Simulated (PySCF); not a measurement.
CHCl₃, triplet, at the geometry of the source list (a higher spin typed on purpose: for a closed-shell molecule this is an excited state); CCSD(T)/STO-3G run with PySCF.

Here is a job for PySCF.
```python
from pyscf import gto, scf, cc

mol = gto.M(
    atom='''
Cl   -0.800000    1.481100   -0.435100
C     0.002900    0.001100    0.115800
Cl   -0.902500   -1.429700   -0.405600
Cl    1.668900   -0.063700   -0.483400
H     0.030600    0.011200    1.208400
''',
    basis='sto-3g',
    charge=0,
    spin=2,
    verbose=4,
)

mf = scf.UHF(mol)
mf.kernel()

mycc = cc.CCSD(mf)
mycc.kernel()
et = mycc.ccsd_t()
print('E(CCSD(T)) = %.10f' % (mycc.e_tot + et))
```

What the program printed (banner, timings and long lists left out):

```
PySCF version 2.14.0

[INPUT] verbose = 4
[INPUT] num. atoms = 5
[INPUT] num. electrons = 58
[INPUT] charge = 0
[INPUT] spin (= nelec alpha-beta = 2S) = 2
[INPUT] symmetry False subgroup None
[INPUT] Mole.unit = angstrom
[INPUT] Symbol           X                Y                Z      unit          X                Y                Z       unit  Magmom
[INPUT]  1 Cl    -0.800000000000   1.481100000000  -0.435100000000 AA   -1.511780899652   2.798873363093  -0.822219836798 Bohr   0.0
[INPUT]  2 C      0.002900000000   0.001100000000   0.115800000000 AA    0.005480205761   0.002078698737   0.218830285225 Bohr   0.0
[INPUT]  3 Cl    -0.902500000000  -1.429700000000  -0.405600000000 AA   -1.705477827420  -2.701741440291  -0.766472916124 Bohr   0.0
[INPUT]  4 Cl     1.668900000000  -0.063700000000  -0.483400000000 AA    3.153763929287  -0.120375554135  -0.913493608615 Bohr   0.0
[INPUT]  5 H      0.030600000000   0.011200000000   1.208400000000 AA    0.057825619412   0.021164932595   2.283545048924 Bohr   0.0

nuclear repulsion = 263.271923455643
number of shells = 19
number of NR pGTOs = 99
number of NR cGTOs = 33
basis = sto-3g
ecp = {}

******** <class 'pyscf.scf.uhf.UHF'> ********
method = UHF
initial guess = minao
damping factor = 0
level_shift factor = 0
DIIS = <class 'pyscf.scf.diis.CDIIS'>
diis_start_cycle = 1
diis_space = 8
diis_damp = 0
SCF conv_tol = 1e-09
SCF conv_tol_grad = None
SCF max_cycles = 50
direct_scf = True
direct_scf_tol = 1e-13
number electrons alpha = 30  beta = 28
Set gradient conv threshold to 3.16228e-05
init E= -1401.16709214495

cycle= 1 E= -1401.23113449068  delta_E= -0.064  |g|= 0.332  |ddm|=  2.9

cycle= 2 E= -1401.32773004527  delta_E= -0.0966  |g|= 0.157  |ddm|= 0.782

cycle= 3 E= -1401.34592700714  delta_E= -0.0182  |g|= 0.0325  |ddm|= 0.234

cycle= 4 E= -1401.348545708  delta_E= -0.00262  |g|= 0.0124  |ddm|= 0.162

cycle= 5 E= -1401.34901603171  delta_E= -0.00047  |g|= 0.00322  |ddm|= 0.094

cycle= 6 E= -1401.34904629785  delta_E= -3.03e-05  |g|= 0.000952  |ddm|= 0.0213

cycle= 7 E= -1401.34904918777  delta_E= -2.89e-06  |g|= 0.000313  |ddm|= 0.00486

cycle= 8 E= -1401.34904963521  delta_E= -4.47e-07  |g|= 0.000187  |ddm|= 0.00252

cycle= 9 E= -1401.34904969362  delta_E= -5.84e-08  |g|= 0.000196  |ddm|= 0.000359

cycle= 10 E= -1401.34904940278  delta_E= 2.91e-07  |g|= 0.0001  |ddm|= 0.00278

cycle= 11 E= -1401.34904936385  delta_E= 3.89e-08  |g|= 3.35e-05  |ddm|= 0.00175

cycle= 12 E= -1401.34904936756  delta_E= -3.71e-09  |g|= 1.62e-05  |ddm|= 0.000229

cycle= 13 E= -1401.3490493687  delta_E= -1.15e-09  |g|= 7.97e-06  |ddm|= 0.000121

cycle= 14 E= -1401.34904936914  delta_E= -4.38e-10  |g|= 6.92e-06  |ddm|= 6.03e-05

Extra cycle  E= -1401.34904936944  delta_E= -2.95e-10  |g|= 6.87e-06  |ddm|= 3.76e-05
converged SCF energy = -1401.34904936944  <S^2> = 2.0196656  2S+1 = 3.0130819

******** <class 'pyscf.cc.uccsd.UCCSD'> ********
CC2 = 0
CCSD nocc = (np.int64(30), np.int64(28)), nmo = (33, 33)
max_cycle = 50
direct = 0
conv_tol = 1e-07
conv_tol_normt = 1e-06
diis_space = 6
diis_start_cycle = 0
diis_start_energy_diff = 1e+09
Init t2, MP2 energy = -0.0860857444036326
Init E_corr(UCCSD) = -0.0860857445545841
cycle = 1  E_corr(UCCSD) = -0.103735673930242  dE = -0.0176499294  norm(t1,t2) = 0.104481
cycle = 2  E_corr(UCCSD) = -0.11265112142858  dE = -0.0089154475  norm(t1,t2) = 0.0663491
cycle = 3  E_corr(UCCSD) = -0.125911877774564  dE = -0.0132607563  norm(t1,t2) = 0.0506823
cycle = 4  E_corr(UCCSD) = -0.128701820252467  dE = -0.00278994248  norm(t1,t2) = 0.0225014
cycle = 5  E_corr(UCCSD) = -0.129530465377925  dE = -0.000828645125  norm(t1,t2) = 0.00951327
cycle = 6  E_corr(UCCSD) = -0.12985985667067  dE = -0.000329391293  norm(t1,t2) = 0.00383601
cycle = 7  E_corr(UCCSD) = -0.129613101728138  dE = 0.000246754943  norm(t1,t2) = 0.00221007
cycle = 8  E_corr(UCCSD) = -0.129833788407487  dE = -0.000220686679  norm(t1,t2) = 0.00151384
cycle = 9  E_corr(UCCSD) = -0.129827342232368  dE = 6.44617512e-06  norm(t1,t2) = 0.000887657
cycle = 10  E_corr(UCCSD) = -0.129782813077766  dE = 4.45291546e-05  norm(t1,t2) = 0.000461901
cycle = 11  E_corr(UCCSD) = -0.129773766477968  dE = 9.0465998e-06  norm(t1,t2) = 0.000130197
cycle = 12  E_corr(UCCSD) = -0.129777934013059  dE = -4.16753509e-06  norm(t1,t2) = 6.72272e-05
cycle = 13  E_corr(UCCSD) = -0.129777699712006  dE = 2.34301053e-07  norm(t1,t2) = 4.2248e-05
cycle = 14  E_corr(UCCSD) = -0.129777874037274  dE = -1.74325268e-07  norm(t1,t2) = 3.67091e-05
cycle = 15  E_corr(UCCSD) = -0.129778088473732  dE = -2.14436458e-07  norm(t1,t2) = 3.74648e-05
cycle = 16  E_corr(UCCSD) = -0.129777728522262  dE = 3.5995147e-07  norm(t1,t2) = 3.50025e-05
cycle = 17  E_corr(UCCSD) = -0.12977747604185  dE = 2.52480411e-07  norm(t1,t2) = 2.51896e-05
cycle = 18  E_corr(UCCSD) = -0.129777362931499  dE = 1.13110352e-07  norm(t1,t2) = 1.34605e-05
cycle = 19  E_corr(UCCSD) = -0.129777513036171  dE = -1.50104672e-07  norm(t1,t2) = 1.16107e-05
cycle = 20  E_corr(UCCSD) = -0.129777669893491  dE = -1.5685732e-07  norm(t1,t2) = 1.06449e-05
cycle = 21  E_corr(UCCSD) = -0.129777732439389  dE = -6.25458971e-08  norm(t1,t2) = 9.56727e-06
cycle = 22  E_corr(UCCSD) = -0.129777592581152  dE = 1.39858236e-07  norm(t1,t2) = 7.58084e-06
cycle = 23  E_corr(UCCSD) = -0.129777430919136  dE = 1.61662016e-07  norm(t1,t2) = 6.33215e-06
cycle = 24  E_corr(UCCSD) = -0.129777439317548  dE = -8.3984121e-09  norm(t1,t2) = 5.12609e-06
cycle = 25  E_corr(UCCSD) = -0.129777552005499  dE = -1.12687951e-07  norm(t1,t2) = 3.36333e-06
cycle = 26  E_corr(UCCSD) = -0.129777566902552  dE = -1.48970536e-08  norm(t1,t2) = 1.79481e-06
cycle = 27  E_corr(UCCSD) = -0.129777563091387  dE = 3.81116544e-09  norm(t1,t2) = 1.48375e-06
cycle = 28  E_corr(UCCSD) = -0.129777558610129  dE = 4.48125817e-09  norm(t1,t2) = 1.4732e-06
cycle = 29  E_corr(UCCSD) = -0.129777563127315  dE = -4.51718613e-09  norm(t1,t2) = 1.49067e-06
cycle = 30  E_corr(UCCSD) = -0.129777559472788  dE = 3.65452685e-09  norm(t1,t2) = 1.48994e-06
cycle = 31  E_corr(UCCSD) = -0.129777560071852  dE = -5.99063715e-10  norm(t1,t2) = 1.4965e-06
cycle = 32  E_corr(UCCSD) = -0.129777556418563  dE = 3.65328887e-09  norm(t1,t2) = 1.4947e-06
cycle = 33  E_corr(UCCSD) = -0.12977755189023  dE = 4.52833257e-09  norm(t1,t2) = 1.49932e-06
cycle = 34  E_corr(UCCSD) = -0.12977755118496  dE = 7.05270398e-10  norm(t1,t2) = 1.52927e-06
cycle = 35  E_corr(UCCSD) = -0.129777574984268  dE = -2.37993076e-08  norm(t1,t2) = 1.54009e-06
cycle = 36  E_corr(UCCSD) = -0.12977758853939  dE = -1.35551221e-08  norm(t1,t2) = 1.32941e-06
cycle = 37  E_corr(UCCSD) = -0.129777589779352  dE = -1.23996285e-09  norm(t1,t2) = 1.12841e-06
cycle = 38  E_corr(UCCSD) = -0.129777563220685  dE = 2.65586675e-08  norm(t1,t2) = 9.93969e-07
UCCSD converged
E(UCCSD) = -1401.478826932658  E_corr = -0.129777563220685
UCCSD(T) correction = -0.0133321327907173
E(CCSD(T)) = -1401.4921590654
```
